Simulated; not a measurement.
Input file for the program: R-r2SCAN/def2-TZVPPD on C2H3N (SMILES CC#N) with ghost functions, monomers drawn apart or pushed together. Files ending in .json are basis or fitting sets from the Basis Set Exchange.

Input:
```yaml
crystal:
  periodic: [false, false, false]
  atoms:
    - {symbol: C, position_ang: [0.19250141, 1.30180665, 0.16281910]}
    - {symbol: C, position_ang: [-0.63658801, 0.10867104, 0.14241081]}
    - {symbol: N, position_ang: [-1.29259930, -0.83563949, 0.16213596]}
    - {symbol: H, position_ang: [-0.28916587, 2.10573048, -0.39424763]}
    - {symbol: H, position_ang: [0.32421596, 1.60196636, 1.20467507]}
    - {symbol: H, position_ang: [1.16360358, 1.09380567, -0.28701486]}
basis:
  gaussian:
    orbitals: def2-TZVPPD.json
    ghost_atoms:
      - {symbol: C, position_ang: [1.03849934, -0.72168962, 5.48816546]}
      - {symbol: N, position_ang: [0.03043091, 0.32079967, 5.28248056]}
      - {symbol: H, position_ang: [1.96133289, -0.26675294, 5.85203458]}
      - {symbol: H, position_ang: [1.25745219, -1.19824170, 4.53201694]}
      - {symbol: H, position_ang: [0.74663641, -1.50954639, 6.19371085]}
      - {symbol: H, position_ang: [-0.21508886, 0.76004635, 6.16156879]}
      - {symbol: H, position_ang: [-0.81801779, -0.08634802, 4.90551945]}
hamiltonian:
  xc: {name: r2SCAN}
scf: {lower_state_search: off}
```

The log:

```
WARN dft: RAYON_NUM_THREADS=1 ignored (pool sized by the plan → 1); use --threads N
Functional definition: r2SCAN
these checks for a lower state are left out or cut short: stability, starts, cluster_reference, orbital_swaps, neighbouring_geometries, increment
integrals: 0.21 GiB planned
1297 factors; their error is unknown
mean field: 1.66 GiB planned
mean field evaluation 1: about -3604.9542 eV, gradient 5.6e1 eV
mean field evaluation 2: about -3599.2022 eV, gradient 7.3e1 eV
mean field evaluation 4: about -3611.6083 eV, gradient 2.9e0 eV
mean field evaluation 8: about -3611.6366 eV, gradient 6.6e-2 eV
mean field evaluation 16: about -3611.6158 eV, gradient 3.4e-5 eV
mean field -3611.61583759 eV, -132.7244339904 hartree, gradient 6.5e-6 eV, S^2 0.000000; 0 other end points of the search recorded, 0 dependent functions left out
reference -3611.61584874 eV, -132.7244344002 hartree; 11, 11 occupied and 310, 310 virtual orbitals, 1297 factors
Total energy: -3611.61584874 eV, -132.7244344002 hartree
Checks for a lower state left out: stability, starts, cluster_reference, orbital_swaps, neighbouring_geometries, increment
```

The calculation finished and met its thresholds.

Cost: around 6 core-seconds (rough).
